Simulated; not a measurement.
Name a neutral molecule of C, S and H with HOMO energy (PBE0/def2-TZVPP) between -6.60 and -6.30 eV and HOMO energy (ωB97M-V/def2-TZVPP) between -8.85 and -8.55 eV (PBE0-D4/def2-TZVP geometry).

`C=CC=S` (-6.52 eV, -8.75 eV); `CC=S` (-6.46 eV, -8.67 eV); `C#CSC` (-6.52 eV, -8.62 eV); `CC#CS` (-6.49 eV, -8.59 eV); `C=C1CS1` (-6.53 eV, -8.64 eV); `CCC=S` (-6.41 eV, -8.63 eV). Other molecules can fit too; these were computed, each in one conformer that needn't be the lowest.

Wall-clock times of runs on species here: PBE0-D4/def2-TZVP vibrational analysis (6 runs), 28 s to 2.3 min each. They ran on 2 to 4 threads of various AMD EPYC and Arm Neoverse processors. Shared hosts; development build.
